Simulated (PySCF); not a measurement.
Molecule: 2-methylaziridine, C3H7N.

Numbering as in the mapped SMILES `[CH3:1][C@@H:2]1[CH2:3][NH:4]1`. Hydrogens are named by the atom that carries them. Ha(C3) is cis to C1 on the ring; Hb(C3) is trans to C1 on the ring.

Geometry PBE0-D3(BJ)/def2-SVP throughout; GIAO in PySCF 2.14, gas phase, one conformer, non-relativistic; equivalent atoms averaged; basis pcSseg-2.

For orientation, BLYP gives these shifts δ (against TMS, NH3 at the same level): C3 29.5, C1 24.8, C2 29.7, N4 40.9, H(C2) 1.73, Hb(C3) 1.53, H(C1) 1.24, Ha(C3) 1.23, H(N4) -1.06 ppm.

A run gave: C3 28.7, C1 24.3, C2 29.0, N4 35.5, H(C2) 1.70, Hb(C3) 1.49, H(C1) 1.22, Ha(C3) 1.21, H(N4) -1.03 ppm (shifts δ (against TMS, NH3 at the same level)).

Which functional was used in that run?
A. B97-D
B. mPW1PW91
C. LC-wPBE
D. CAM-B3LYP

Results:

A. C2 tells them apart best: B97-D gives 29.0, CAM-B3LYP gives 27.1, LC-wPBE gives 26.6, mPW1PW91 gives 27.4 ppm.

Cost: 5 timed runs behind this (inputs of 11 atoms) took 19 to 35 s of wall time each (median 30 s), on one thread (processor not recorded). Of these: mPW1PW91/pcSseg-2 NMR shielding, 19 s; LC-wPBE/pcSseg-2 NMR shielding, 35 s. The times give a sense of scale, and aren't a controlled comparison.
